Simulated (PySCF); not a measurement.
## Substituent chemical shifts

Parent skeleton `[cH:1]1[cH:2][cH:3][cH:4][cH:5][cH:6]1`; one hydrogen on atom 1 is replaced by X. Hydrogens on one atom are averaged.

Non-relativistic, one conformer, rapidly exchanging positions averaged, no solvent model. σ from GIAO-PBE0/pcSseg-1; geometry from GFN2-xTB; PySCF 2.14.

Shifts are taken against calculated references (same method and geometry level): TMS for $^{13}$C (σ = 186.93 ppm) and $^{1}$H (σ = 31.72 ppm).

Parent (X = H): C1 133.9, C2/C6 133.9, C3/C5 133.9, C4 133.9, H(C2)/H(C6) 7.66, H(C3)/H(C5) 7.66, H(C4) 7.66 ppm. Effects are Δδ = δ(X) − δ(H), positive for deshielding.

**Question.** Give Δδ (ppm) for X = CF3, 2-thienyl, CH=NH, SO2CH3, 2-pyridyl, CHO, cPr, SH, tBu.

**Answer.** 
```tsv
X	SMILES	C1	C2/C6	C3/C5	C4	H(C2)/H(C6)	H(C3)/H(C5)	H(C4)
CF3	FC(F)(F)c1ccccc1	+3.7	-1.7	+0.4	+3.4	+0.41	+0.17	+0.19
2-thienyl	c1ccc(-c2cccs2)cc1	+4.5	-4.8	+0.4	-1.2	+0.39	-0.04	-0.23
CH=NH	[H]/N=C\c1ccccc1	+3.7	-1.4	+0.8	+3.1	+0.13	+0.14	+0.06
SO2CH3	CS(=O)(=O)c1ccccc1	+15.9	-0.9	+0.6	+5.0	+0.51	+0.19	+0.24
2-pyridyl	c1ccc(-c2ccccn2)cc1	+7.8	-2.2	+0.2	+1.7	+1.33	+0.11	+0.00
CHO	O=Cc1ccccc1	+6.9	+3.1	+0.4	+6.4	+0.59	+0.20	+0.24
cPr	c1ccc(C2CC2)cc1	+16.9	-4.3	+0.0	-3.3	-0.46	-0.11	-0.25
SH	Sc1ccccc1	+9.2	-3.0	+0.7	-5.1	-0.34	-0.20	-0.42
tBu	CC(C)(C)c1ccccc1	+22.5	-3.2	-0.2	-2.8	+0.00	-0.03	-0.16
```

**Question.** Which position responds most, and to which substituents?

**Answer.** C1: from +3.7 ppm with CF3 to +22.5 ppm with tBu.

Time and hardware: 10 timed runs behind this (PBE0/pcSseg-1 NMR shielding; inputs of 12 to 24 atoms) took 15 to 52 s of wall time each (median 33 s), on one thread (processor not recorded).
